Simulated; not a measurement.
## Nudged elastic band run: BFH₂S

Input file:

```yaml
crystal:
  periodic: [false, false, false]
  atoms:
    - { symbol: F, position_ang: [-1.13648, -0.89659, -1.070668] }
    - { symbol: B, position_ang: [-0.418507, -0.3387, -0.10745] }
    - { symbol: S, position_ang: [0.975625, 0.700834, -0.585091] }
    - { symbol: H, position_ang: [-0.715334, -0.540552, 1.042096] }
    - { symbol: H, position_ang: [1.344595, 1.001409, 0.679713] }
basis:
  gaussian: { orbitals: def2-SVP }
hamiltonian:
  xc: b3lyp
  dispersion: d4
neb:
  order_check: false
  images: 7
  f_tol: 0.05
  max_iterations: 60
  initial_path: linear
  final_atoms:
    - { symbol: F, position_ang: [-0.74429124, -0.60290639, -1.10835398] }
    - { symbol: B, position_ang: [-0.43062798, -0.34299079, 0.15330553] }
    - { symbol: S, position_ang: [0.96387583, 0.71399678, 0.57149822] }
    - { symbol: H, position_ang: [-1.08613556, -0.81876802, 1.04377896] }
    - { symbol: H, position_ang: [1.34707796, 0.97706943, -0.70162872] }
```

Run as:

```bash
$ dft run input.yaml --threads 1 --pin off --max-ram 2048MiB --backend cpu --events-out ev --progress --plain --runs-dir out
```

Output, in part (warnings, iteration lines, the closing report on the highest movable image, with atoms numbered from 0):

```
NEB end point (image 0): max|allowed force component| = 1.353e-2 eV/Å (the criterion of neb.relax_end_points is 1.000e-2)
NEB end point (image 8): max|allowed force component| = 6.510e-3 eV/Å (the criterion of neb.relax_end_points is 1.000e-2)
NEB iter   1: max|band force component| = 1.413e0 eV/Å  barrier→ = 0.7047 eV  barrier← = 0.7209 eV  Δτ_max = 0.1830 Å  (202 SCF iters)
NEB iter   2: max|band force component| = 1.472e0 eV/Å  barrier→ = 0.7552 eV  barrier← = 0.7713 eV  Δτ_max = 0.0969 Å  (190 SCF iters)
NEB iter   3: max|band force component| = 8.801e-1 eV/Å  barrier→ = 0.6137 eV  barrier← = 0.6298 eV  Δτ_max = 0.0420 Å  (180 SCF iters)
NEB iter   4: max|band force component| = 5.409e-1 eV/Å  barrier→ = 0.5876 eV  barrier← = 0.6037 eV  Δτ_max = 0.0437 Å  (163 SCF iters)
NEB iter   5: max|band force component| = 2.286e-1 eV/Å  barrier→ = 0.5751 eV  barrier← = 0.5912 eV  CI = image 4  Δτ_max = 0.0384 Å  (166 SCF iters)
NEB iter   6: max|band force component| = 8.990e-2 eV/Å  barrier→ = 0.5742 eV  barrier← = 0.5903 eV  CI = image 4  Δτ_max = 0.0067 Å  (164 SCF iters)
NEB iter   7: max|band force component| = 5.772e-2 eV/Å  barrier→ = 0.5739 eV  barrier← = 0.5900 eV  CI = image 4  Δτ_max = 0.0075 Å  (148 SCF iters)
NEB iter   8: max|band force component| = 2.550e-2 eV/Å  barrier→ = 0.5738 eV  barrier← = 0.5899 eV  CI = image 4  Δτ_max = 0.0000 Å  (311 SCF iters)
Total energy: -14257.34753647 eV, -523.9478579881 hartree
Atom 0 at    -0.514522    -1.282562    -0.856813 Å, force    -0.001473     0.002193     0.003051 eV/Å
Atom 1 at    -0.490383    -0.250930    -0.038338 Å, force    -0.003019    -0.010317    -0.006070 eV/Å
Atom 2 at     0.660570     1.166011    -0.388245 Å, force     0.004108     0.000912     0.005511 eV/Å
Atom 3 at    -1.243219    -0.275510     0.903487 Å, force     0.002818     0.003842    -0.000187 eV/Å
Atom 4 at     1.637453     0.569392     0.338509 Å, force    -0.002434     0.003370    -0.002305 eV/Å
Dipole moment:     0.065378    -0.069661     0.194002 e Å
```

The run converged. Another band between the same ends (7 images) ends at a top of the same energy, where a vibrational analysis finds 1 clearly imaginary mode.

Final band (atoms are numbered from 1 in the order of the input):

| image | path coordinate (Å) | energy (kJ/mol) | dihedral F1–B2–S3–H5 (°) |
| --- | --- | --- | --- |
| 0 | 0.00 | 0.0 | -180 |
| 1 | 0.33 | 7.9 | -157 |
| 2 | 0.65 | 27.2 | -135 |
| 3 | 0.98 | 46.9 | -113 |
| 4 | 1.30 | 55.4 | -90 |
| 5 | 1.62 | 47.1 | -68 |
| 6 | 1.93 | 27.1 | -45 |
| 7 | 2.25 | 6.9 | -22 |
| 8 | 2.56 | -1.6 | 0 |

Time of the run: 73 s on 1 CPU thread of a shared host.
